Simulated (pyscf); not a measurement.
A first-order saddle from PySCF, ωB97X-D3(BJ)/def2-SVP:

```
Ge
F 1 1.7495
F 1 1.7516 2 96.67
H 1 2.4931 2 90.50 3 87.58
H 4 0.8570 1 104.92 2 -76.75
H 5 1.1229 3 88.21 1 -161.88
```
Charge 0, spin multiplicity 2.

Surface: doublet, charge 0. Lowest wavenumbers (cm⁻¹): 1186i, 38, 101, 164, 181.

### Question
Which two sides does it connect, and which bonds change?

### Answer
F–GeH•–F (SMILES [F][GeH][F]) + H₂ (SMILES [H][H]) ⇌ F–Ge:–F (SMILES [F][Ge][F]) [singlet] + H₂ (SMILES [H][H]) + H• (SMILES [H]), a concerted fragmentation read from left to right: Ge–H, H–H broken and H–H formed. At ωB97M-D3(BJ)/def2-TZVP it lies +148.5 kJ/mol from the left side and +25.9 kJ/mol from the right (each side as separated species at their lowest minima found). The same reactants have a lower exit, to F–GeH₂–F + H• (barrier +100.0 kJ/mol at ωB97M-D3(BJ)/def2-TZVP, against +148.5 kJ/mol here). This is the saddle that the search found; another between the same sides may lie lower. Elements up to Kr have no core potential and no relativistic terms here.
